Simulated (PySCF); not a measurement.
**UMP2/3-21G run of C2HF2 (SMILES F/[C]=C\F)**

What is the vertical ionisation energy of C2HF2 at UMP2/3-21G? 

The calculation is run with PySCF 2.14.0.

## Step 1: The system as given

The species is C2HF2 (5 atoms), meant as a doublet with charge 0. SMILES: `F/[C]=C\F`. The coordinates come from a PBE0-D4/def2-TZVP relaxation.

Bond lengths: F1–C2 1.295 Å, C2–C3 1.313 Å, C3–F4 1.341 Å, C3–H5 1.080 Å. Angles: F1–C2–C3 131.7°, C2–C3–F4 122.5°, C2–C3–H5 122.5°, F4–C3–H5 115.0°.

## Step 2: The energy at UMP2/3-21G

input.py reads:

```python
# F[C]=CF
from pyscf import gto, scf, mp

mol = gto.Mole()
mol.atom = '''
F     -1.983079     0.899510    -2.808511
C     -0.196532    -0.340718    -1.687903
C      0.593563    -0.330891     0.663861
F     -0.457314     1.133080     2.446628
H      2.137469    -1.500254     1.307690
'''
mol.spin = 1
mol.unit = 'bohr'
mol.basis = '3-21g'
mol.max_memory = 1860
mol.verbose = 4
mol.build()

hf = scf.UHF(mol)
hf.conv_tol = 1e-10
hf.kernel()
if not hf.converged:
    hf = hf.newton().run(hf.mo_coeff, hf.mo_occ)

pt = mp.MP2(hf, frozen=4).run()
energy = pt.e_tot
print('Final energy', energy)
```

Started as:

```
OMP_NUM_THREADS=1 python input.py
```

The log of the run:

```text
PySCF version 2.14.0

[... 105 lines left out ...]
converged SCF energy = -273.577315406044  <S^2> = 0.97835522  2S+1 = 2.2166238
[... 1 line left out ...]
******** <class 'pyscf.mp.ump2.UMP2'> ********
nocc = (np.int64(12), np.int64(11)), nmo = (34, 34)
frozen orbitals 4
E(UMP2) = -273.952632514826  E_corr = -0.375317108782416
E(SCS-UMP2) = -273.942857093536  E_corr = -0.365541687492414
E_corr(same-spin) = -0.097890972745944
E_corr(oppo-spin) = -0.277426136036472
Final energy -273.952632514826
```

It took 0.86 s on 1 thread of Arm Neoverse V1, shared host; peak memory 0.12 GiB.

## Step 3: The singlet cation

input.py reads:

```python
from pyscf import gto, mp

mol = gto.M(
    atom='''
F       -1.049400       0.476000      -1.486200
C       -0.104000      -0.180300      -0.893200
C        0.314100      -0.175100       0.351300
F       -0.242000       0.599600       1.294700
H        1.131100      -0.793900       0.692000
''',
    max_memory=1860,
    spin=0,
    basis='3-21g',
    charge=1,
    verbose=3,
)

mf = mol.RHF()
mf.conv_tol = 1e-10
mf.kernel()
if not mf.converged:
    mf = mf.newton().run(mf.mo_coeff, mf.mo_occ)

pt = mp.MP2(mf, frozen=4).run()
etot = pt.e_tot
print(f'total energy: {etot:.8f} hartree')
```

Started as:

```
OMP_NUM_THREADS=1 python input.py
```

The log of the run:

```text
converged SCF energy = -273.151780641688
E(RMP2) = -273.569351898017  E_corr = -0.417571256328554
E(SCS-RMP2) = -273.561034805307  E_corr = -0.409254163618156
total energy: -273.56935190 hartree
```

Wall time 0.8 s (1 thread of Arm Neoverse V1, shared host); peak memory 0.12 GiB.

## Step 4: Outcome

Level: UMP2/3-21G, 4 core orbitals frozen.

```
                                                                 quantity          value
                                              doublet C2HF2: total energy  -273.95263 Eh
                      doublet C2HF2: dipole moment (Hartree–Fock density)         2.12 D
doublet C2HF2: HOMO energy (Hartree–Fock orbitals) (highest over α and β)      -10.96 eV
 doublet C2HF2: LUMO energy (Hartree–Fock orbitals) (lowest over α and β)        2.65 eV
               doublet C2HF2: correlation energy (4 core orbitals frozen)     -375.3 mEh
                         doublet C2HF2: ⟨S²⟩ of the reference determinant          0.978
                                             singlet cation: total energy  -273.56935 Eh
                      singlet cation: HOMO energy (Hartree–Fock orbitals)      -19.88 eV
                      singlet cation: LUMO energy (Hartree–Fock orbitals)       -9.57 eV
                    singlet cation: HOMO–LUMO gap (Hartree–Fock orbitals)       10.31 eV
              singlet cation: correlation energy (4 core orbitals frozen)     -417.6 mEh
                       vertical ionisation energy (to the singlet cation)      10.430 eV
```

In words: Removing an electron at fixed nuclei costs 10.43 eV (1006 kJ/mol). Only the singlet of the ionised species was computed; a triplet could lie lower. ⟨S²⟩ (doublet C2HF2) is 0.98 where a pure doublet has 0.75: the reference is spin-contaminated. Mulliken charges (doublet C2HF2) of the mean-field density run from -0.37 on F4 to +0.38 on C2. Mulliken charges (singlet cation) of the mean-field density run from -0.23 on F4 to +0.68 on C2.
